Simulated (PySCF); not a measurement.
NICS in rings of unrelated molecules.

Definitions: NICS(0) = −σiso at the ring centroid; NICS(1) = −σiso and NICS(1)zz = −σzz at ±1 Å along the ring normal z. Level: GIAO PBE0/pcSseg-1 (PySCF, non-relativistic, gas phase) on the PBE0-D3(BJ)/def2-SVP geometries, one conformer each. Atom numbers follow the mapped SMILES.

Question: Order these rings by mean NICS(1)zz, lowest (most negative) first (ppm).
A. ring C1–C2–C3–O4–C5–C6 in `[cH:1]1[cH:2][cH:3][o+:4][cH:5][cH:6]1` (charge +1)
B. ring C4–C5–C6–C7–C9–C10 in `[O:1]=[N+:2]([O-:3])[c:4]1[cH:5][cH:6][c:7]([F:8])[cH:9][cH:10]1`
C. ring C1–C2–S3–C4–S10 in `[CH:1]1=[CH:2][S:3][C:4](=[C:5]2[S:6][CH:7]=[CH:8][S:9]2)[S:10]1`
D. ring C3–C4–C5–C6 in `[NH2:1][SiH2:2][CH:3]1[CH2:4][CH2:5][CH2:6]1`

Answer: B (-26.3), A (-24.7), C (-1.7), D (3.5).

| SMILES | ring | NICS(0) | NICS(1) | NICS(1)zz | HOMA | rms pucker (Å) | ring atoms with four or more neighbours |
| --- | --- | --- | --- | --- | --- | --- | --- |
| O=[N+]([O-])c1ccc(F)cc1 | 6-membered carbocycle; formal bonds all aromatic | -10.5 | -11.2 | -26.3 | 1.00 | 0.00 | 0 |
| c1cc[o+]cc1 | 6-membered ring with O; formal bonds all aromatic | -6.1 | -9.8 | -24.7 | 0.83 | 0.00 | 0 |
| C1=CSC(=C2SC=CS2)S1 | 5-membered ring with 2 S; formal bonds 1 double, 4 single | -7.3 | -3.9 | -1.7 | 0.39 | 0.00 | 0 |
| N[SiH2]C1CCC1 | 4-membered carbocycle; formal bonds all single | -0.5 | -0.5 | 3.5 | – | 0.11 | 4 |

NICS(0) gives another order. The isotropic NICS(1) gives the same order. HOMA uses Krygowski's 1993 parameters; it is left out where a ring has a four-coordinate atom, a triple bond, no multiple bond or a kind of bond without parameters. NICS(1) and NICS(1)zz are means over the two faces.

Timing: 4 timed runs behind this (PBE0/pcSseg-1 NMR shielding; inputs of 11 to 17 atoms) took 10 to 62 s of wall time each, on one thread of Arm Neoverse V1 (where recorded). Some hosts were shared with other jobs, which can slow a run.
